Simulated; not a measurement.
Loss of H2: C5H10 → C5H8 + H2

Species: C5H10 (1-pentene) `C=CCCC`, singlet; C5H8 `C=C=CCC`, singlet; H2, singlet. 

Shapes, held fixed at every level: PBE0-D4/def2-TZVP. Flexible molecules stand in one conformer, not always the lowest. Programs: an electronic-structure code. Electronic energies: no zero-point or thermal term.

| level | kind | ΔE (kJ/mol) | less CCSD(T)/CBS estimate | core time (sum over the molecules) |
| --- | --- | --- | --- | --- |
| HF/def2-TZVPP | Hartree–Fock | +191.8 | -2.3 | – |
| r2SCAN-D4/def2-TZVPP | meta-GGA | +186.3 | -7.8 | 34 s |
| B3LYP-D4/def2-TZVPP | global hybrid | +179.2 | -14.9 | 39 s |
| wB97M-V/def2-TZVPP | range-separated hybrid | +192.8 | -1.3 | 80 s |
| B2PLYP/def2-TZVPP | double hybrid | +182.6 | -11.5 | 48 s |
| CCSD/def2-TZVPP | coupled cluster or CI | +197.5 | +3.4 | – |
| CCSD(T)/CBS estimate | coupled cluster or CI | +194.1 | 0.0 | 48 min |

The highest level, CCSD(T)/CBS estimate, gives ΔE = +194.1 kJ/mol; the levels span +179.2 to +197.5. The column of differences is taken from that level and isn't an error. No measured value is set beside it here. The CBS estimate extrapolates MP2 from def2-TZVPP and def2-QZVPP and adds CCSD(T) − MP2 in the triple-zeta set, cores frozen; for H2 it overshoots the exact energy by about 1 mEh. Core time is wall time times threads, on shared x86 and Arm servers, and rough.

Cost: 17 of the runs behind this (inputs of 2 to 15 atoms) needed 0.1 s to 14 min of wall time each (median 6 s), on 2 to 4 threads of Arm Neoverse V1 or Arm Neoverse V2 (where recorded). Some hosts were shared with other jobs. The program was a development build.
